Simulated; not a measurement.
C3H3FOS, SMILES `FC1CC(=S)O1` at its PBE0-D4/def2-TZVP geometry, where that method's forces vanish. Charge 0, multiplicity 1.

```xyz
9

F    -0.8314    0.7247   -1.7383
C     0.0452    0.6932   -0.7147
C     0.3295   -0.6867   -0.1423
C    -0.3274   -0.1232    1.0933
S    -0.6352   -0.5872    2.5892
O    -0.5936    1.0800    0.5086
H     0.8777    1.3591   -0.9470
H    -0.2371   -1.4835   -0.6232
H     1.3723   -0.9764   -0.0255
```

Question: What forces (eV/Å) does PBE-D4/def2-TZVPP give on these atoms in the Gaussian-basis code of the program? (An estimate is asked.)

Answer: the program gave:
```
F1  -0.493  0.043 -0.611
C2   0.494 -0.142 -0.131
C3   0.115 -0.152 -0.033
C4   0.138 -0.446  0.062
S5  -0.117 -0.169  0.564
O6  -0.468  0.954  0.287
H7   0.210  0.166 -0.040
H8  -0.091 -0.170 -0.111
H9   0.213 -0.084  0.012
```

Wall times of runs on this molecule (9 atoms): PBE-D4/def2-TZVPP single point, 2.2 s; PBE0-D4/def2-TZVP vibrational analysis, 2 min. They ran on 4 threads of AMD EPYC 7B13. The hosts were shared with other jobs. The program was a development build.
